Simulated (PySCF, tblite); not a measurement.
# C3H7F, a complex of two parts: infrared bands, NMR shifts, interaction energy, spin-spin couplings and electronic excitations

What infrared bands, NMR shifts, interaction energy, spin-spin couplings and electronic excitations should one expect for `CF` with `C=C`?

Programs: tblite 0.8.0 and PySCF 2.14.0. All values are calculated, for the isolated system unless a continuum is named. Atoms count from 0, parts from 1.

### Step 1. The system as given

11 atoms, charge 0, multiplicity 1; geometry: rigid parts in contact. Parts: 1 = atoms 0–4, `CF`, charge 0; 2 = atoms 5–10, `C=C`, charge 0.

### Step 2. Search for minima with GFN2-xTB

Job settings and geometry (Å):

```
{"job": {"kind": "dock", "xc": "GFN2-xTB", "basis": "xTB"}, "charge": 0, "multiplicity": 1, "parts": [{"atoms": "0-4", "charge": 0, "multiplicity": 1}, {"atoms": "5-10", "charge": 0, "multiplicity": 1}]}
C     -0.065117     0.025091     0.002830
F      1.207163    -0.464043    -0.052143
H     -0.670739    -0.525722    -0.717909
H     -0.440262    -0.120905     1.016423
H     -0.031045     1.085579    -0.249202
C      0.119133    -0.222111     3.281969
C      1.157131    -0.973572     2.980977
H     -0.833463    -0.646391     3.554304
H      0.170794     0.854351     3.270526
H      1.105551    -2.050059     2.992915
H      2.109570    -0.549132     2.708331
```

With the program's defaults for keys left out, this is: GFN2-xTB search for minima from random contacts, gas phase.

Launch:

```bash
> OMP_NUM_THREADS=1 python cluster_run.py task.json out
```

One launch serves the whole session: the jobs run in the order shown.

Output:

```text
step      E/eV     max force
  0    -399.06090    0.184
  1    -399.06156    0.137
  2    -399.06245    0.099
  3    -399.06344    0.084
  4    -399.06433    0.068
  5    -399.06512    0.095
  6    -399.06673    0.159
  7    -399.06948    0.220
  8    -399.07397    0.234
  9    -399.07922    0.207
 10    -399.08316    0.170
 11    -399.08526    0.150
 12    -399.08664    0.098
 13    -399.08765    0.092
 14    -399.08822    0.057
 15    -399.08845    0.035
 16    -399.08854    0.031
 17    -399.08863    0.032
 18    -399.08872    0.026
 19    -399.08879    0.020
 20    -399.08882    0.011

distinct minima (kcal/mol above the one taken): 0.00 0.25
by PBE0-D3(BJ)/def2-SVP single points: 0.00 0.96
binding energy -1.017 kcal/mol
```

Along the way:

```tsv
step	energy from step 0 (eV)	largest force (eV/Å)
0	0.0000	0.1840
1	-0.0007	0.1371
2	-0.0016	0.0987
3	-0.0025	0.0838
4	-0.0034	0.0678
5	-0.0042	0.0946
6	-0.0058	0.1590
7	-0.0086	0.2203
8	-0.0131	0.2334
9	-0.0183	0.2069
10	-0.0223	0.1705
11	-0.0244	0.1499
12	-0.0257	0.0986
13	-0.0267	0.0918
14	-0.0273	0.0563
15	-0.0276	0.0354
16	-0.0276	0.0305
17	-0.0277	0.0316
18	-0.0278	0.0266
19	-0.0279	0.0201
20	-0.0279	0.0110
```

Distances of close pairs at the start and the end, largest changes first:

```tsv
bond	before (Å)	after (Å)	change (Å)
C6–H10	1.078	1.077	-0.001
C5–H7	1.078	1.079	+0.001
C5–H8	1.078	1.078	+0.000
C5–C6	1.316	1.317	+0.000
C6–H9	1.078	1.077	-0.000
C0–F1	1.364	1.364	+0.000
C0–H2	1.091	1.090	-0.000
C0–H3	1.091	1.091	+0.000
```

Contacts between the parts in the structure taken on (a selection, picked against the atoms' radii; other short pairs can be missing):

```tsv
atoms	distance (Å)	kind (by distance and angle)	angle (°)
H3···C5	2.75	inside the van der Waals sum	–
```

Minima and a leading contact of each: 0.00 kcal/mol, H3···C5 2.75 Å (inside the van der Waals sum); 0.25 kcal/mol, H4···C6 2.87 Å (inside the van der Waals sum).

### Step 3. Harmonic vibrations: GFN2-xTB

Job settings and geometry (Å):

```
{"job": {"kind": "ir", "xc": "GFN2-xTB", "basis": "xTB"}, "charge": 0, "multiplicity": 1, "parts": [{"atoms": "0-4", "charge": 0, "multiplicity": 1}, {"atoms": "5-10", "charge": 0, "multiplicity": 1}]}
C     -0.112776     0.053041    -0.187751
F      1.157227    -0.445185    -0.160876
H     -0.673989    -0.494578    -0.945559
H     -0.548685    -0.089133     0.801847
H     -0.053204     1.112740    -0.438135
C      0.161278    -0.246631     3.452207
C      1.193097    -0.995627     3.123276
H     -0.792783    -0.671350     3.722047
H      0.221537     0.829768     3.470805
H      1.134212    -2.071257     3.102541
H      2.142804    -0.568703     2.848621
```

Level: GFN2-xTB harmonic vibrations, gas phase.

Output:

```text
mode    cm-1     km/mol
  1     -22.6      3.86
  2      19.8      1.16
  3      32.8      3.68
  4      38.2      2.05
  5      69.9      2.47
  6      79.1      6.18
  7     841.3      3.60
  8     873.7      0.00
  9    1022.8     43.43
 10    1036.7      0.18
 11    1060.1     70.18
 12    1133.5      0.90
 13    1134.8      1.86
 14    1183.2      0.00
 15    1383.1      0.42
 16    1393.9      0.28
 17    1419.7      0.14
 18    1445.6      3.94
 19    1450.0      5.52
 20    1703.6      0.01
 21    2997.7     23.56
 22    3005.4     14.57
 23    3006.3     20.26
 24    3089.4     24.39
 25    3101.8      8.28
 26    3105.9     25.63
 27    3133.4     74.61
```

The strongest bands and the atoms that carry them:

```tsv
cm⁻¹	km/mol	atoms
1023	43.4	H10 24 %, H7 24 %, H9 19 %, H8 18 %
1060	70.2	C0 50 %, F1 44 %
2998	23.6	H3 45 %, H2 29 %, H4 25 %
3089	24.4	H7 62 %, H8 33 %
3106	25.6	H10 46 %, H9 23 %, H8 18 %
3133	74.6	H10 46 %, H9 26 %
```

Strongest bands of the parts alone (cm⁻¹, km/mol): part 1: 1060 (78), 2999 (23), 3005 (22); part 2: 1021 (41), 3097 (45), 3129 (92).

On forming the cluster at 298.15 K and 1 atm (harmonic, kcal/mol): zero-point energy +0.34, all enthalpy terms beyond the electronic energy +0.61, −TΔS +6.43. 1 imaginary mode is left out of these sums, so they are rough.

### Step 4. Nuclear shieldings: PBE0/pcSseg-1

Same as in step 3 but for these lines:

```diff
@@ -1,2 +1,2 @@
-{"job": {"kind": "ir", "xc": "GFN2-xTB", "basis": "xTB"}, "charge": 0, "multiplicity": 1, "parts": [{"atoms": "0-4", "charge": 0, "multiplicity": 1}, {"atoms": "5-10", "charge": 0, "multiplicity": 1}]}
+{"job": {"kind": "nmr", "xc": "PBE0", "basis": "pcSseg-1"}, "charge": 0, "multiplicity": 1, "parts": [{"atoms": "0-4", "charge": 0, "multiplicity": 1}, {"atoms": "5-10", "charge": 0, "multiplicity": 1}]}
 C     -0.112776     0.053041    -0.187751
```

With the program's defaults for keys left out, this is: GIAO PBE0/pcSseg-1 NMR shielding, non-relativistic, gas phase.

Output:

```text
coarse grid: 8688 points
cycle   1  E = -217.9789026320  dE =  7.674e-02  |g| = 4.824e-01  |ddm| = 2.551e+00
cycle   2  E = -217.9615448941  dE =  1.736e-02  |g| = 6.146e-01  |ddm| = 6.519e-01
cycle   3  E = -218.0230701399  dE = -6.153e-02  |g| = 5.514e-02  |ddm| = 3.497e-01
cycle   4  E = -218.0235693685  dE = -4.992e-04  |g| = 2.152e-02  |ddm| = 4.230e-02
cycle   5  E = -218.0236683624  dE = -9.899e-05  |g| = 4.744e-03  |ddm| = 1.551e-02
cycle   6  E = -218.0236719749  dE = -3.613e-06  |g| = 2.806e-03  |ddm| = 4.745e-03
final grid: 82832 points
cycle   7  E = -218.0534667814  dE = -1.934e-05  |g| = 7.400e-03  |ddm| = 1.502e-02
cycle   8  E = -218.0534567264  dE =  1.005e-05  |g| = 9.858e-03  |ddm| = 1.095e-02
cycle   9  E = -218.0534799775  dE = -2.325e-05  |g| = 1.457e-03  |ddm| = 6.628e-03
cycle  10  E = -218.0534805035  dE = -5.260e-07  |g| = 1.392e-04  |ddm| = 1.067e-03
cycle  11  E = -218.0534805069  dE = -3.443e-09  |g| = 8.124e-05  |ddm| = 1.174e-04
cycle  12  E = -218.0534805079  dE = -9.667e-10  |g| = 1.067e-05  |ddm| = 4.145e-05
converged SCF energy = -218.0534805079

GIAO shielding tensors (ppm)
atom      isotropic    diamagn.    paramagn.     s11        s22        s33       span
  0 C      114.945     246.568    -131.623     82.319     83.247    179.270     96.951
  1 F      469.139     474.897      -5.759    417.590    494.317    495.510     77.920
  2 H       27.335      31.059      -3.724     24.131     25.302     32.573      8.442
  3 H       26.870      33.844      -6.974     22.605     27.699     30.306      7.701
  4 H       27.371      31.382      -4.010     24.429     25.161     32.524      8.095
  5 C       58.317     257.055    -198.738    -64.329     67.173    172.106    236.436
  6 C       52.523     254.899    -202.376    -72.436     56.920    173.084    245.520
  7 H       25.952      30.484      -4.532     22.971     26.273     28.612      5.641
  8 H       25.989      31.982      -5.993     22.859     26.395     28.712      5.853
  9 H       25.850      30.011      -4.161     22.616     26.486     28.449      5.833
 10 H       25.776      31.378      -5.602     22.234     26.902     28.191      5.957

== part 1 alone, relaxed ==
coarse grid: 4032 points
cycle   1  E = -139.5353668014  dE =  2.908e-02  |g| = 4.095e-01  |ddm| = 1.629e+00
cycle   2  E = -139.5184787727  dE =  1.689e-02  |g| = 5.547e-01  |ddm| = 4.982e-01
cycle   3  E = -139.5614865029  dE = -4.301e-02  |g| = 2.850e-02  |ddm| = 2.742e-01
cycle   4  E = -139.5616184314  dE = -1.319e-04  |g| = 1.132e-02  |ddm| = 2.143e-02
cycle   5  E = -139.5616472811  dE = -2.885e-05  |g| = 2.504e-03  |ddm| = 8.367e-03
cycle   6  E = -139.5616485481  dE = -1.267e-06  |g| = 1.476e-04  |ddm| = 1.590e-03
final grid: 38928 points
cycle   7  E = -139.5790722993  dE = -1.152e-05  |g| = 5.134e-03  |ddm| = 9.801e-03
cycle   8  E = -139.5790705775  dE =  1.722e-06  |g| = 6.161e-03  |ddm| = 6.103e-03
cycle   9  E = -139.5790781240  dE = -7.547e-06  |g| = 6.821e-04  |ddm| = 3.128e-03
cycle  10  E = -139.5790781944  dE = -7.041e-08  |g| = 7.523e-05  |ddm| = 4.091e-04
cycle  11  E = -139.5790781952  dE = -7.626e-10  |g| = 8.313e-06  |ddm| = 3.361e-05
converged SCF energy = -139.5790781952

GIAO shielding tensors (ppm)
atom      isotropic    diamagn.    paramagn.     s11        s22        s33       span
  0 C      113.954     243.029    -129.075     80.576     80.585    180.700    100.124
  1 F      464.487     471.211      -6.724    412.013    490.722    490.727     78.713
  2 H       27.102      28.628      -1.526     24.090     25.071     32.145      8.055
  3 H       27.104      28.631      -1.527     24.093     25.072     32.146      8.053
  4 H       27.105      28.632      -1.528     24.094     25.072     32.148      8.054

== part 2 alone, relaxed ==
coarse grid: 4656 points
cycle   1  E = -78.4410985211  dE =  4.162e-02  |g| = 2.655e-01  |ddm| = 1.958e+00
cycle   2  E = -78.4418410627  dE = -7.425e-04  |g| = 2.667e-01  |ddm| = 3.893e-01
cycle   3  E = -78.4606355707  dE = -1.879e-02  |g| = 2.962e-03  |ddm| = 1.955e-01
cycle   4  E = -78.4606390278  dE = -3.457e-06  |g| = 4.975e-04  |ddm| = 4.123e-03
final grid: 43904 points
cycle   5  E = -78.4730479026  dE = -1.103e-05  |g| = 4.821e-03  |ddm| = 1.248e-02
cycle   6  E = -78.4730479759  dE = -7.325e-08  |g| = 4.818e-03  |ddm| = 6.833e-03
cycle   7  E = -78.4730540345  dE = -6.059e-06  |g| = 5.132e-05  |ddm| = 3.389e-03
cycle   8  E = -78.4730540350  dE = -4.352e-10  |g| = 2.468e-05  |ddm| = 6.530e-05
converged SCF energy = -78.4730540350

GIAO shielding tensors (ppm)
atom      isotropic    diamagn.    paramagn.     s11        s22        s33       span
  0 C       56.100     255.548    -199.448    -67.831     64.477    171.655    239.487
  1 C       56.103     255.548    -199.445    -67.833     64.495    171.647    239.480
  2 H       25.933      30.817      -4.884     23.108     25.861     28.830      5.723
  3 H       25.933      30.818      -4.885     23.108     25.861     28.831      5.723
  4 H       25.933      30.817      -4.884     23.107     25.861     28.831      5.724
  5 H       25.933      30.817      -4.884     23.107     25.860     28.831      5.724
```

Run time: 24 s. Hardware: 1 thread of AMD EPYC, shared host; peak memory 0.49 GiB.

Shifts follow as δ = σ(reference) − σ, with reference shieldings (ppm) from runs at the same level and on the same kind of geometry: ¹H TMS 31.72, ¹³C TMS 186.9, ¹⁹F CFCl3 170.9. The references are single molecules in the gas phase, so shifts against H2O, NH3, PH3, H3PO4 or CFCl3 are not on the usual liquid scales and can be off by tens of ppm.

```tsv
atoms	environment	σ (ppm)	δ (ppm)
C6	carbon bonded to C, 2 H	52.5	134.4
C5	carbon bonded to C, 2 H	58.3	128.6
C0	carbon bonded to F, 3 H	114.9	72.0
H10	hydrogen on a carbon bonded to C	25.78	5.94
H9	hydrogen on a carbon bonded to C	25.85	5.87
H7	hydrogen on a carbon bonded to C	25.95	5.76
H8	hydrogen on a carbon bonded to C	25.99	5.73
H3	hydrogen on a carbon bonded to F	26.87	4.85
H2	hydrogen on a carbon bonded to F	27.34	4.38
H4	hydrogen on a carbon bonded to F	27.37	4.35
F1	fluorine bonded to C	469.1	-298.2
```

The run also stored atomic charges by several schemes (e):

```tsv
atoms	Mulliken	IAO	Hirshfeld	ESP fit
C0	0.05	-0.10	-0.02	0.06
F1	-0.35	-0.33	-0.13	-0.24
C5	-0.27	-0.31	-0.09	-0.35
C6	-0.21	-0.29	-0.08	-0.30
```

Mayer bond orders: C0–F1 0.89, C5–C6 2.04.

Against the parts alone, each relaxed by itself:

```tsv
atom	σ alone (ppm)	σ in the cluster	shift on binding (ppm)
F1	464.49	469.14	-4.65
C6	56.10	52.52	+3.58
C5	56.10	58.32	-2.22
C0	113.95	114.94	-0.99
H9	25.93	25.85	+0.08
H4	27.10	27.37	-0.27
H3	27.10	26.87	+0.23
H2	27.10	27.34	-0.23
H10	25.93	25.78	+0.16
```

### Step 5. Interaction energy: PBE0-D3(BJ)/def2-TZVP

Same as in step 4 but for these lines:

```diff
@@ -1,2 +1,2 @@
-{"job": {"kind": "nmr", "xc": "PBE0", "basis": "pcSseg-1"}, "charge": 0, "multiplicity": 1, "parts": [{"atoms": "0-4", "charge": 0, "multiplicity": 1}, {"atoms": "5-10", "charge": 0, "multiplicity": 1}]}
+{"job": {"kind": "inter", "xc": "PBE0", "basis": "def2-TZVP", "disp": "d3bj", "pairs": false}, "charge": 0, "multiplicity": 1, "parts": [{"atoms": "0-4", "charge": 0, "multiplicity": 1}, {"atoms": "5-10", "charge": 0, "multiplicity": 1}]}
 C     -0.112776     0.053041    -0.187751
```

Level: PBE0-D3(BJ)/def2-TZVP interaction energy, counterpoise and uncorrected, gas phase.

Output:

```text
part 1, own basis, geometry of the cluster
coarse grid: 4032 points
cycle   1  E = -139.6258000956  dE =  2.738e-02  |g| = 4.171e-01  |ddm| = 1.357e+00
cycle   2  E = -139.6002467629  dE =  2.555e-02  |g| = 6.087e-01  |ddm| = 5.354e-01
cycle   3  E = -139.6530325631  dE = -5.279e-02  |g| = 3.111e-02  |ddm| = 3.025e-01
cycle   4  E = -139.6531761670  dE = -1.436e-04  |g| = 1.187e-02  |ddm| = 2.049e-02
cycle   5  E = -139.6532062029  dE = -3.004e-05  |g| = 3.253e-03  |ddm| = 8.041e-03
cycle   6  E = -139.6532083262  dE = -2.123e-06  |g| = 1.883e-04  |ddm| = 2.037e-03
final grid: 38928 points
cycle   7  E = -139.6534516762  dE = -2.696e-05  |g| = 4.847e-03  |ddm| = 1.817e-02
cycle   8  E = -139.6534507895  dE =  8.867e-07  |g| = 5.390e-03  |ddm| = 5.202e-03
cycle   9  E = -139.6534568412  dE = -6.052e-06  |g| = 7.177e-04  |ddm| = 2.717e-03
cycle  10  E = -139.6534569093  dE = -6.817e-08  |g| = 1.798e-04  |ddm| = 4.281e-04
cycle  11  E = -139.6534569139  dE = -4.547e-09  |g| = 1.496e-05  |ddm| = 8.259e-05
cycle  12  E = -139.6534569139  dE = -2.814e-11  |g| = 1.391e-06  |ddm| = 8.420e-06
converged SCF energy = -139.6534569139

part 2, own basis, geometry of the cluster
coarse grid: 4656 points
cycle   1  E = -78.4945367375  dE =  3.687e-02  |g| = 2.873e-01  |ddm| = 1.581e+00
cycle   2  E = -78.4934465738  dE =  1.090e-03  |g| = 2.980e-01  |ddm| = 3.638e-01
cycle   3  E = -78.5167449819  dE = -2.330e-02  |g| = 4.572e-03  |ddm| = 1.944e-01
cycle   4  E = -78.5167513711  dE = -6.389e-06  |g| = 7.851e-04  |ddm| = 4.570e-03
final grid: 43904 points
cycle   5  E = -78.5120503452  dE = -1.854e-05  |g| = 5.163e-03  |ddm| = 2.329e-02
cycle   6  E = -78.5120494554  dE =  8.898e-07  |g| = 5.441e-03  |ddm| = 6.731e-03
cycle   7  E = -78.5120569451  dE = -7.490e-06  |g| = 6.284e-04  |ddm| = 3.382e-03
cycle   8  E = -78.5120570344  dE = -8.923e-08  |g| = 2.112e-04  |ddm| = 4.530e-04
cycle   9  E = -78.5120570458  dE = -1.145e-08  |g| = 1.331e-05  |ddm| = 1.326e-04
cycle  10  E = -78.5120570459  dE = -4.114e-11  |g| = 1.103e-06  |ddm| = 1.215e-05
converged SCF energy = -78.5120570459

part 1, own basis, relaxed alone
coarse grid: 4032 points
cycle   1  E = -139.6258144610  dE =  2.745e-02  |g| = 4.165e-01  |ddm| = 1.358e+00
cycle   2  E = -139.6004072698  dE =  2.541e-02  |g| = 6.074e-01  |ddm| = 5.346e-01
cycle   3  E = -139.6529592237  dE = -5.255e-02  |g| = 3.115e-02  |ddm| = 3.020e-01
cycle   4  E = -139.6531031254  dE = -1.439e-04  |g| = 1.184e-02  |ddm| = 2.045e-02
cycle   5  E = -139.6531329643  dE = -2.984e-05  |g| = 3.258e-03  |ddm| = 8.028e-03
cycle   6  E = -139.6531350962  dE = -2.132e-06  |g| = 1.881e-04  |ddm| = 2.041e-03
final grid: 38928 points
cycle   7  E = -139.6534969428  dE = -2.699e-05  |g| = 4.884e-03  |ddm| = 1.772e-02
cycle   8  E = -139.6534959652  dE =  9.776e-07  |g| = 5.482e-03  |ddm| = 5.243e-03
cycle   9  E = -139.6535021711  dE = -6.206e-06  |g| = 7.298e-04  |ddm| = 2.736e-03
cycle  10  E = -139.6535022421  dE = -7.096e-08  |g| = 1.791e-04  |ddm| = 4.360e-04
cycle  11  E = -139.6535022466  dE = -4.529e-09  |g| = 1.511e-05  |ddm| = 8.362e-05
cycle  12  E = -139.6535022466  dE = -2.819e-11  |g| = 1.400e-06  |ddm| = 8.217e-06
converged SCF energy = -139.6535022466

part 2, own basis, relaxed alone
coarse grid: 4656 points
cycle   1  E = -78.4950283541  dE =  3.792e-02  |g| = 2.874e-01  |ddm| = 1.578e+00
cycle   2  E = -78.4939276264  dE =  1.101e-03  |g| = 2.981e-01  |ddm| = 3.643e-01
cycle   3  E = -78.5172413434  dE = -2.331e-02  |g| = 4.562e-03  |ddm| = 1.947e-01
cycle   4  E = -78.5172478217  dE = -6.478e-06  |g| = 4.249e-04  |ddm| = 4.579e-03
final grid: 43904 points
cycle   5  E = -78.5120481490  dE = -2.126e-05  |g| = 4.848e-03  |ddm| = 2.508e-02
cycle   6  E = -78.5120479213  dE =  2.277e-07  |g| = 4.864e-03  |ddm| = 6.052e-03
cycle   7  E = -78.5120539818  dE = -6.061e-06  |g| = 1.259e-04  |ddm| = 3.044e-03
cycle   8  E = -78.5120539854  dE = -3.570e-09  |g| = 2.704e-05  |ddm| = 1.172e-04
cycle   9  E = -78.5120539855  dE = -5.745e-11  |g| = 2.152e-05  |ddm| = 3.048e-05
converged SCF energy = -78.5120539855

cluster
final grid: 82832 points
cycle   1  E = -218.1659825679  dE = -1.266e-03  |g| = 1.994e-02  |ddm| = 2.463e-01
cycle   2  E = -218.1658384273  dE =  1.441e-04  |g| = 3.170e-02  |ddm| = 3.769e-02
cycle   3  E = -218.1660958313  dE = -2.574e-04  |g| = 2.410e-03  |ddm| = 1.896e-02
cycle   4  E = -218.1660970855  dE = -1.254e-06  |g| = 7.338e-04  |ddm| = 2.393e-03
cycle   5  E = -218.1660972078  dE = -1.223e-07  |g| = 2.080e-04  |ddm| = 8.658e-04
cycle   6  E = -218.1660972185  dE = -1.072e-08  |g| = 5.783e-05  |ddm| = 2.680e-04
cycle   7  E = -218.1660972190  dE = -4.937e-10  |g| = 1.536e-05  |ddm| = 3.429e-05
converged SCF energy = -218.1660972190

part 1 in the basis of the cluster
final grid: 82832 points
cycle   1  E = -139.6538183996  dE = -3.614e-04  |g| = 2.993e-03  |ddm| = 1.682e-01
cycle   2  E = -139.6538204265  dE = -2.027e-06  |g| = 3.314e-03  |ddm| = 1.105e-02
cycle   3  E = -139.6538219613  dE = -1.535e-06  |g| = 5.611e-04  |ddm| = 2.041e-03
cycle   4  E = -139.6538220059  dE = -4.455e-08  |g| = 1.810e-04  |ddm| = 6.993e-04
cycle   5  E = -139.6538220132  dE = -7.382e-09  |g| = 1.784e-05  |ddm| = 1.152e-04
cycle   6  E = -139.6538220133  dE = -7.012e-11  |g| = 2.254e-06  |ddm| = 1.281e-05
converged SCF energy = -139.6538220133

part 2 in the basis of the cluster
final grid: 82832 points
cycle   1  E = -78.5121183643  dE = -6.148e-05  |g| = 5.411e-04  |ddm| = 6.614e-02
cycle   2  E = -78.5121185877  dE = -2.235e-07  |g| = 1.863e-04  |ddm| = 2.695e-03
cycle   3  E = -78.5121185933  dE = -5.589e-09  |g| = 1.387e-04  |ddm| = 2.395e-04
cycle   4  E = -78.5121185983  dE = -4.971e-09  |g| = 1.172e-05  |ddm| = 9.621e-05
cycle   5  E = -78.5121185983  dE = -2.726e-11  |g| = 5.713e-06  |ddm| = 9.343e-06
converged SCF energy = -78.5121185983

Interaction energy (kcal/mol)
  counterpoise       -0.978
  uncorrected        -1.246
  dispersion part    -0.880
  deformation         0.027
  binding            -0.952

Decomposition of the uncorrected value (kcal/mol)
  electrostatic      -1.300
  Pauli               1.800
  orbital            -0.866
  dispersion         -0.880

Charge of each part in the cluster: -0.000 0.000
```

Wall time 37 s (1 thread of AMD EPYC, shared host); peak memory 0.56 GiB.

Contacts at this geometry (a selection, picked against the atoms' radii; other short pairs can be missing):

```tsv
atoms	distance (Å)	kind (by distance and angle)	angle (°)
H3···C5	2.75	inside the van der Waals sum	–
```

The decomposition goes in steps from the parts' own densities: electrostatics between them unchanged, then the rise on making their orbitals orthogonal (called Pauli here; it holds the exchange-correlation between the parts too, so it can be small or negative at long range), then orbital relaxation, then the dispersion term. Charges of the parts share the cluster's density out in proportion to the parts' own densities.

The SCF energies in the log hold no dispersion term; the tabulated energies do.

The parts:

```tsv
part	SMILES	deformation (kcal/mol)	HOMO alone (eV)	charge in the cluster (e)
1	CF	0.03	-9.77	0.000
2	C=C	0.00	-7.93	0.000
```

[end of part 1 of 3]
